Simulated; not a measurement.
Results at the PBE0-D4/def2-TZVP geometry: zero-point energy (PBE0-D4/def2-TZVP) 234.6 kJ/mol; HOMO–LUMO gap (ωB97M-V/def2-TZVPP) 12.32 eV; ideal-gas entropy at 298 K and 1 bar (rigid rotor, harmonic PBE0-D4/def2-TZVP) 317 J/(mol·K).

Each molecule was computed in one conformer, which needn't be the lowest.

Which molecule gave them?
A. `C#CCOC`
B. `C1=COCC1`
C. `C=C=CCO`
D. `CCCCS`

A. The others give `C=C=CCO`: 235.5, 11.86, 316; `C1=COCC1`: 244.9, 11.24, 288; `CCCCS`: 346.6, 11.18, 349.

Wall times of runs on species here: PBE0-D4/def2-TZVP vibrational analysis (4 runs), 92 s to 4.7 min each. They ran on 4 threads of Arm Neoverse V1 or Arm Neoverse V2 (where recorded). Some shared hosts; development build.
